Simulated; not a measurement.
# C₂H₇NO: energies up the ladder, part 2 of 2

The task, for C₂H₇NO: energies up the ladder.

Gaussian bases. Earlier steps stand in the parts before.

## (11) Single point, PBE0-D4/def2-SVP

Contents of input.yaml:

```yaml
crystal:
  periodic: [false, false, false]
  atoms:
    - { symbol: "N", position_ang: [1.52136948, -0.58163767, 0.13185093] }
    - { symbol: C, position_ang: [0.48230507, -0.22595571, -0.81492862] }
    - { symbol: C, position_ang: [-0.61087536, 0.67704846, -0.26966299] }
    - { symbol: O, position_ang: [-1.27062108, 0.10597184, 0.84416597] }
    - { symbol: H, position_ang: [2.06450207, 0.23652254, 0.37809253] }
    - { symbol: H, position_ang: [1.09226103, -0.90609111, 0.99017122] }
    - { symbol: H, position_ang: [0.023152, -1.15096269, -1.18579842] }
    - { symbol: H, position_ang: [0.94138327, 0.25289198, -1.68535331] }
    - { symbol: H, position_ang: [-0.17541227, 1.61181232, 0.09360478] }
    - { symbol: H, position_ang: [-1.32494726, 0.93237692, -1.06464065] }
    - { symbol: H, position_ang: [-1.77767694, -0.64890691, 0.54026857] }
basis:
  gaussian: { orbitals: def2-SVP }
hamiltonian:
  xc: pbe0
  dispersion: d4
```

Run with:

```sh
$ dft run input.yaml --threads 4 --pin off --max-ram 10240MiB --backend cpu --events-out ev --progress --plain --runs-dir out
```

The log of the run:

```text
Warning: RAYON_NUM_THREADS=4 ignored (pool sized by the plan → 4); use --threads N
Engine: dft, x86_64-unknown-linux-gnu
Functional definition: PBE0
  parameter a = 0.25
  parameter kappa = 0.804
  parameter beta = 0.06672455060314922
  exchange = (1 - a)*pbe_x(kappa = kappa, mu = beta*pi^2/3) + a*exact_x
  correlation = pbe_c(beta = beta)
1037 factors; their error is unknown
mean field evaluation 1: about -5707.5617 eV, gradient 5.6e1 eV
mean field evaluation 2: about -5704.8838 eV, gradient 6.7e1 eV
mean field evaluation 4: about -5714.0565 eV, gradient 2.3e0 eV
mean field evaluation 8: about -5714.0696 eV, gradient 3.0e-2 eV
mean field evaluation 16: about -5714.0553 eV, gradient 4.6e-5 eV
mean field -5714.05529412 eV, -209.9876589330 hartree, gradient 4.6e-5 eV, S^2 0.000000; 0 other end points of the search recorded, 0 dependent functions left out
reference -5714.05531669 eV, -209.9876597624 hartree; 17, 17 occupied and 74, 74 virtual orbitals, 1037 factors
Total energy: -5714.18419392 eV, -209.9923959136 hartree
```

Wall time 0.96 s (4 threads of Intel Xeon at 2.70GHz, shared host); peak memory 0.16 GiB.

## (12) Single point, PBE-D4/def2-SVP

input.yaml: that of step 11 with these lines changed.

```diff
@@ -17,3 +17,3 @@
 hamiltonian:
-  xc: pbe0
+  xc: pbe
   dispersion: d4
```

Run with:

```sh
$ dft run input.yaml --threads 4 --pin off --max-ram 10240MiB --backend cpu --events-out ev --progress --plain --runs-dir out
```

The log of the run (excerpt; [...] marks lines left out):

```text
Warning: RAYON_NUM_THREADS=4 ignored (pool sized by the plan → 4); use --threads N
[... 6 set-up lines as earlier in the session ...]
1037 factors; their error is unknown
mean field evaluation 1: about -5702.9412 eV, gradient 6.9e1 eV
mean field evaluation 2: about -5682.4211 eV, gradient 1.2e2 eV
mean field evaluation 4: about -5713.3679 eV, gradient 7.5e0 eV
mean field evaluation 8: about -5713.4940 eV, gradient 3.4e-1 eV
mean field evaluation 16: about -5713.4394 eV, gradient 1.1e-4 eV
mean field -5713.43939633 eV, -209.9650251069 hartree, gradient 4.5e-5 eV, S^2 0.000000; 0 other end points of the search recorded, 0 dependent functions left out
reference -5713.43942588 eV, -209.9650261926 hartree; 17, 17 occupied and 74, 74 virtual orbitals, 1037 factors
Total energy: -5713.59540547 eV, -209.9707583370 hartree
```

Wall time 0.83 s (4 threads of Intel Xeon at 2.70GHz, shared host); peak memory 0.12 GiB.

## (13) Single point, CCSD(T)/def2-TZVPP

input.yaml: that of step 12 with these lines changed.

```diff
@@ -15,5 +15,4 @@
 basis:
-  gaussian: { orbitals: def2-SVP }
-hamiltonian:
-  xc: pbe
-  dispersion: d4
+  gaussian: { orbitals: def2-TZVPP }
+correlation:
+  method: ccsd_t
```

Run with:

```sh
$ dft run input.yaml --threads 4 --pin off --max-ram 10240MiB --backend cpu --events-out ev --progress --plain --runs-dir out
```

The log of the run (excerpt; [...] marks lines left out):

```text
Warning: RAYON_NUM_THREADS=4 ignored (pool sized by the plan → 4); use --threads N
[...]
Functional definition: HF
[...]
1317 factors; integrals over basis functions are off by at most 9.6e-4 eV
[...]
mean field -5692.52352322 eV, -209.1963809475 hartree, gradient 2.4e-6 eV, S^2 0.000000; 0 other end points of the search recorded, 0 dependent functions left out
4 core orbitals not correlated: weight in the atoms' cores, before any rotation towards them, 1.000 or more for the frozen orbitals, at most 0.000 for the correlated occupied ones
reference -5692.52352322 eV, -209.1963809475 hartree; 13, 13 occupied and 205, 205 virtual orbitals, 1317 factors
second order -22.00155632 eV of doubles, -0.00000000 eV of singles
cycle   1  -22.31817558 eV  change   -3.2e-1 eV  update   8.6e-2
[...]
cycle   9  -22.88700000 eV  change   -5.9e-6 eV  update   2.0e-5
perturbative correction -0.84585739 eV, -0.0310846857 hartree
Total energy: -5716.25638061 eV, -210.0685473698 hartree
```

Wall time 61 s (4 threads of Intel Xeon at 2.70GHz, shared host); peak memory 3.8 GiB.

## (14) Single point, MP2/def2-QZVPP

input.yaml: that of step 13 with these lines changed.

```diff
@@ -15,4 +15,4 @@
 basis:
-  gaussian: { orbitals: def2-TZVPP }
+  gaussian: { orbitals: def2-QZVPP.json }
 correlation:
-  method: ccsd_t
+  method: mp2
```

Run with:

```sh
$ dft run input.yaml --threads 4 --pin off --max-ram 10240MiB --backend cpu --events-out ev --progress --plain --runs-dir out
```

The log of the run:

```text
Warning: RAYON_NUM_THREADS=4 ignored (pool sized by the plan → 4); use --threads N
[... 2 set-up lines as earlier in the session ...]
  exchange = exact_x
  correlation = 0
2629 factors; integrals over basis functions are off by at most 7.9e-4 eV
mean field evaluation 1: about -5688.6429 eV, gradient 4.3e1 eV
mean field evaluation 2: about -5688.7534 eV, gradient 4.3e1 eV
mean field evaluation 4: about -5692.7489 eV, gradient 4.1e0 eV
mean field evaluation 8: about -5692.8026 eV, gradient 2.9e-1 eV
mean field -5692.80293295 eV, -209.2066490656 hartree, gradient 9.7e-7 eV, S^2 0.000000; 0 other end points of the search recorded, 0 dependent functions left out
4 core orbitals not correlated: weight in the atoms' cores, before any rotation towards them, 1.000 or more for the frozen orbitals, at most 0.000 for the correlated occupied ones
reference -5692.80293295 eV, -209.2066490656 hartree; 13, 13 occupied and 421, 421 virtual orbitals, 2629 factors
second order -23.56541446 eV of doubles, -0.00000000 eV of singles
Total energy: -5716.36834742 eV, -210.0726620740 hartree
```

Wall time 19 s (4 threads of Intel Xeon at 2.70GHz, shared host); peak memory 2.5 GiB.

## (15) Extrapolation to the basis-set limit

CCSD(T)/CBS estimate, frozen core: MP2 correlation extrapolated, CCSD(T) less MP2 from the smaller set, from def2-TZVPP and def2-QZVPP: mean field -5692.8414 eV, total -5719.2965 eV. The exponents are 7.88 (mean field) and 2.97 (correlation).

## (16) Geometries side by side

| level | N1–C2 (Å) | C2–C3 (Å) | C3–O4 (Å) | rotational constants (MHz) | dipole (D) | highest frequency (cm⁻¹) | CPU time |
| --- | --- | --- | --- | --- | --- | --- | --- |
| PBE0-D4/def2-TZVPP | 1.4500 | 1.5191 | 1.4149 | 15003, 5263.1, 4465.5 | 1.24 | 3876 | 91 s |

Constants are for the commonest isotopes at the equilibrium geometry; times are CPU times of the relaxations.

## (17) Total energies

| level | energy (eV) | CPU time |
| --- | --- | --- |
| PBE-D4/def2-TZVPP | -5720.4642 | 5 s |
| r2SCAN-D4/def2-TZVPP | -5724.1167 | 9.7 s |
| B3LYP-D4/def2-TZVPP | -5727.8037 | 6.1 s |
| wB97M-V/def2-TZVPP | -5724.8141 | 18 s |
| B2PLYP/def2-TZVPP | -5722.7305 | 16 s |
| LDA/def2-TZVPP | -5679.7986 | 2.7 s |
| PBE0-D4/def2-SVP | -5714.1842 | 2.8 s |
| PBE-D4/def2-SVP | -5713.5954 | 2.6 s |
| CCSD(T)/def2-TZVPP | -5716.2564 | 3.9 min |
| MP2/def2-QZVPP | -5716.3683 | 70 s |
| CCSD(T)/CBS | -5719.2965 | - |

## (18) Summary of results

What follows sums up all 2 parts.

```
                         quantity             value
      N1–C2 at PBE0-D4/def2-TZVPP           1.450 Å
      C2–C3 at PBE0-D4/def2-TZVPP           1.519 Å
      C3–O4 at PBE0-D4/def2-TZVPP           1.415 Å
frequencies at PBE0-D4/def2-TZVPP  174 to 3876 cm⁻¹
            energy at CCSD(T)/CBS      -5719.297 eV
```

In words: No mode is imaginary, so the geometry is a minimum. These totals serve in differences with atoms or fragments at the same level; alone they don't rank the methods.
